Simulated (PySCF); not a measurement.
# C4H6 (2-butyne) at CASSCF(10,10)/def2-SVP

Aim: the vertical ionisation energy of C4H6 (2-butyne) at CASSCF(10,10)/def2-SVP, from 2 runs. Input form: a Python script.

The results are computed with PySCF 2.14.0.

1 further run of the same task is left out (set aside as unsound or not needed).

## 1. The system as given

C4H6 has 10 atoms, charge 0, and is taken as a singlet. As SMILES, `CC#CC`. The coordinates come from a PBE0-D4/def2-TZVP relaxation.

Bond lengths: C1–C2 1.451 Å, C2–C3 1.202 Å, C3–C4 1.451 Å, C1–H5 1.093 Å, C1–H6 1.093 Å, C1–H7 1.093 Å, C4–H8 1.093 Å, C4–H9 1.093 Å, C4–H10 1.093 Å. Some angles: C1–C2–C3 180.0°, C2–C3–C4 180.0°, C2–C1–H5 111.1°, C2–C1–H6 111.1°, C2–C1–H7 111.1°, C3–C4–H8 111.1°, C3–C4–H9 111.1°, C3–C4–H10 111.1°, H5–C1–H6 107.8°, H5–C1–H7 107.8°.

## 2. The energy at CASSCF(10,10)/def2-SVP

File job.py:

```python
import numpy
from pyscf import gto, scf, mp, mcscf

mol = gto.Mole()
mol.atom = '''
C       -0.988400       1.211300      -1.318100
C       -0.283900       0.351000      -0.385600
C        0.299800      -0.361500       0.386500
C        1.005100      -1.221500       1.318700
H       -1.555600       0.623200      -2.044200
H       -1.691300       1.865400      -0.795800
H       -0.291300       1.844700      -1.872600
H        2.083000      -1.195200       1.139600
H        0.830200      -0.909200       2.351500
H        0.675500      -2.259300       1.223000
'''
mol.charge = 0
mol.basis = 'def2-svp'
mol.max_memory = 1860
mol.spin = 0
mol.verbose = 4
mol.build()

mf = scf.RHF(mol)
mf.conv_tol = 1e-10
mf.kernel()
if not mf.converged:
    mf = mf.newton().run(mf.mo_coeff, mf.mo_occ)

pt = mp.MP2(scf.addons.convert_to_uhf(mf)).run()
noons, natorbs = mcscf.addons.make_natural_orbitals(pt)
print('natural occupations', numpy.round(noons[:40], 4))
cas = mcscf.CASSCF(mf, 10, 10)
cas.fix_spin_(ss=0.0)
cas.natorb = True
cas.kernel(natorbs)
etot = cas.e_tot
print('E = %.10f Eh' % etot)
```

Run with:

```console
OMP_NUM_THREADS=1 python job.py
```

The log of the run:

```text
PySCF version 2.14.0

[... 62 lines left out ...]
converged SCF energy = -154.79845365775
[... 34 lines left out ...]
sorting_mo_energy = False
[... 70 lines left out ...]
1-step CASSCF converged in  28 macro (520 JK 107 micro) steps
[... 3 lines left out ...]
Natural orbital (expansion on meta-Lowdin AOs) in CAS space
[... 32 lines left out ...]
CASSCF energy = -154.937868555447
[... 1 line left out ...]
E = -154.9378685554 Eh
```

Run time: 87 s. Hardware: 1 thread of Arm Neoverse V2, shared host; peak memory 0.28 GiB.

## 3. The doublet cation

File calc.py:

```python
import numpy
from pyscf import gto, scf, mp, mcscf

system = gto.M(
    atom='''
C     -0.988400     1.211300    -1.318100
C     -0.283900     0.351000    -0.385600
C      0.299800    -0.361500     0.386500
C      1.005100    -1.221500     1.318700
H     -1.555600     0.623200    -2.044200
H     -1.691300     1.865400    -0.795800
H     -0.291300     1.844700    -1.872600
H      2.083000    -1.195200     1.139600
H      0.830200    -0.909200     2.351500
H      0.675500    -2.259300     1.223000
''',
    verbose=3,
    charge=1,
    basis='def2-svp',
    max_memory=1860,
    spin=1,
)

myscf = system.ROHF()
myscf.conv_tol = 1e-10
myscf.kernel()
if not myscf.converged:
    myscf = myscf.newton().run(myscf.mo_coeff, myscf.mo_occ)

pt = mp.MP2(scf.addons.convert_to_uhf(myscf)).run()
noons, natorbs = mcscf.addons.make_natural_orbitals(pt)
print('natural occupations', numpy.round(noons[:40], 4))
cas = mcscf.CASSCF(myscf, 10, 9)
cas.fix_spin_(ss=0.75)
cas.natorb = True
cas.kernel(natorbs)
e_final = cas.e_tot
print('E(%s) = %.9f' % ('CASSCF', e_final))
```

Run with:

```console
OMP_NUM_THREADS=1 python calc.py
```

The log of the run:

```text
converged SCF energy = -154.484953804634
E(UMP2) = -154.984996752174  E_corr = -0.500042947540127
E(SCS-UMP2) = -154.984588071497  E_corr = -0.499634266862548
natural occupations [1.9998 1.9998 1.9998 1.9998 1.9838 1.9826 1.9775 1.9697 1.9684 1.9674
 1.9667 1.9645 1.9619 1.9441 0.985  0.0461 0.0265 0.0216 0.0193 0.0161
 0.0154 0.015  0.0146 0.0132 0.0119 0.0117 0.0091 0.0088 0.0076 0.007
 0.0067 0.0064 0.006  0.0052 0.0051 0.0046 0.0045 0.0038 0.0034 0.0031]
CASSCF energy = -154.597113040322
CASCI E = -154.597113040322  E(CI) = -23.9133119296327  S^2 = 0.7500000
E(CASSCF) = -154.597113040
```

It took 53 s on 1 thread of Arm Neoverse V2, shared host; peak memory 0.28 GiB.

## 4. Results

Level: CASSCF(10,10)/def2-SVP.

| quantity | value |
| --- | --- |
| singlet C4H6: total energy | -154.93787 Eh |
| singlet C4H6: dipole moment (Hartree–Fock density) | 0.00 D |
| singlet C4H6: HOMO energy (Hartree–Fock orbitals) | -9.88 eV |
| singlet C4H6: LUMO energy (Hartree–Fock orbitals) | 5.05 eV |
| singlet C4H6: HOMO–LUMO gap (Hartree–Fock orbitals) | 14.92 eV |
| doublet cation: total energy | -154.59711 Eh |
| vertical ionisation energy (to the doublet cation) | 9.272 eV |

**Reading.** Removing an electron at fixed nuclei costs 9.27 eV (895 kJ/mol). Mulliken charges (singlet C4H6) of the mean-field density run from -0.25 on C2 to +0.07 on C1; they depend strongly on the basis. Mulliken charges (doublet cation) of the mean-field density run from +0.03 on C4 to +0.15 on H5.
